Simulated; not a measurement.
Results of PBE-D3(BJ) (plane waves, PAW) for zinc-blende MgS (metastable phase).

Numerical settings: plane-wave cutoff 520 eV, scalar-relativistic PAW data made under PBE.

Computed at the level's own relaxed cell.

### Question
Give the computed volume per atom and lattice constant a.

### Answer

volume per atom: 22.27 Å³/atom
lattice constant a: 5.627 Å

Static lattice: no zero-point or thermal effects.
